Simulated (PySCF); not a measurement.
C5H7Cl.
Structure used (GFN2-xTB), in Å, numbered top down from 1:
```
atom  x, y, z in Å
C1     1.814   -0.234   -0.634
C2     1.235    0.242    0.457
C3    -0.217    0.264    0.719
C4    -1.130   -0.817    0.188
C5    -1.182    0.547   -0.403
Cl6   -2.580    1.560   -0.085
H7     1.253   -0.663   -1.447
H8     2.882   -0.215   -0.757
H9     1.845    0.662    1.246
H10   -0.488    0.674    1.683
H11   -1.951   -1.132    0.813
H12   -0.694   -1.609   -0.403
H13   -0.791    0.722   -1.395
```

The closed-shell SCF was solved with PySCF and density fitting under several settings on one GFN2-xTB geometry (grid level 2 and gas phase unless stated).

```
                            settings  basis functions  SCF cycles     E (Eh)  HOMO (eV)  LUMO (eV)  dipole (D)
 PBE/Sadlej pVTZ, level shift 0.1 Eh              215          10  -654.4743      -6.08      -1.26        1.60
PBE0/6-311+G(2d,p), start guess atom              212          11  -654.5638      -7.19      -0.28        1.68
```

Question: Estimate the rows for these settings: (1) B97-D/pcSseg-1, IEF-PCM tetrahydrofuran; (2) X3LYP/def2-SVPD, grid level 4, start guess sap.

Answer: 
```
                                      settings  basis functions  SCF cycles     E (Eh)  HOMO (eV)  LUMO (eV)  dipole (D)
       B97-D/pcSseg-1, IEF-PCM tetrahydrofuran              144          14  -654.7189      -5.92      -0.88        1.98
X3LYP/def2-SVPD, grid level 4, start guess sap              183          20  -654.4828      -7.06      -0.35        1.73
```

Question: Over all rows, what range does the HOMO–LUMO gap span?

Answer: From 4.82 eV (PBE/Sadlej pVTZ, level shift 0.1 Eh) to 6.91 eV (PBE0/6-311+G(2d,p), start guess atom). The functional of the narrowest has no exact exchange, that of the widest 25 % exact exchange.

Question: And the dipole moment?

Answer: From 1.60 D (PBE/Sadlej pVTZ, level shift 0.1 Eh) to 1.98 D (B97-D/pcSseg-1, IEF-PCM tetrahydrofuran); the largest is 1.24 times the smallest, and the median is 1.71 D.

Whole jobs, the steps after the SCF included, on one thread, x86-64 server, on a shared host:

```tsv
settings	work after the SCF	wall time
PBE/Sadlej pVTZ, level shift 0.1 Eh	shieldings, ring-centre shieldings	1.8 min
PBE0/6-311+G(2d,p), start guess atom	shieldings, ring-centre shieldings	54 s
B97-D/pcSseg-1, IEF-PCM tetrahydrofuran	spin–spin couplings from 12 perturbed nuclei, spin–dipole term left out	21 s
X3LYP/def2-SVPD, grid level 4, start guess sap	3 singlets by full TDDFT, 5 Tamm–Dancoff triplets, polarisability	2.2 min
```

B97-D ran without the empirical dispersion term, which would shift the total energy alone. Cycle counts include a coarse-grid stage where the run had one. All basis functions are spherical, in the Pople sets too. The species at its GFN2-xTB geometry (one conformer only).
